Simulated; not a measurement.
A made-up structure of C$_{3}$H$_{6}$N (charge +1), closed shell:

C1  (-1.691, 1.084, 0.185)
N2  (0.504, 0.121, -0.488)
C3  (-0.597, 0.605, -0.151)
C4  (1.138, -1.036, 0.174)
H5  (-2.608, 0.709, -0.268)
H6  (-1.727, 1.878, 0.930)
H7  (0.970, 0.575, -1.274)
H8  (1.307, -1.813, -0.578)
H9  (2.127, -0.729, 0.529)
H10  (0.543, -1.426, 0.996)
(Å)

It is relaxed with PBE-D4/def2-SVP and then PBE0-D4/def2-TZVP. Atoms count as bonded within 1.22 times the sum of their covalent radii (H–H: 0.88 Å). The end point is not checked to be a true minimum.

Q: Does its bonding change? (A judgement: the text doesn't fix the answer.)

A: By the calculation: No: no bond forms or breaks.

Where it ends: The first stage lowers the energy by 0.20 eV in 7 steps. It ends as C₃H₆N ([CH2][C][NH][CH3]), total charge +1:
| atom | x (Å) | y (Å) | z (Å) |
| --- | --- | --- | --- |
| C1 | -1.7143 | 1.0913 | 0.1957 |
| N2 | 0.5148 | 0.1104 | -0.4868 |
| C3 | -0.5848 | 0.5992 | -0.1548 |
| C4 | 1.1665 | -1.0427 | 0.1600 |
| H5 | -2.6353 | 0.7236 | -0.2502 |
| H6 | -1.7606 | 1.8847 | 0.9379 |
| H7 | 1.0117 | 0.5372 | -1.2696 |
| H8 | 1.3015 | -1.8233 | -0.5883 |
| H9 | 2.1345 | -0.7189 | 0.5416 |
| H10 | 0.5329 | -1.3937 | 0.9702 |

Labels in which every atom is bracketed show which atoms are joined, not bond orders.

For scale, one of the runs: PBE0-D4/def2-TZVP relaxation, 160 basis functions, launched by `dft run in.yaml --threads 2 --pin off --events-out ev --progress --plain --max-ram 4352MiB`. Hardware: 2 CPU threads of an Intel Xeon Platinum 8488C, shared host. Wall time about 17 s.
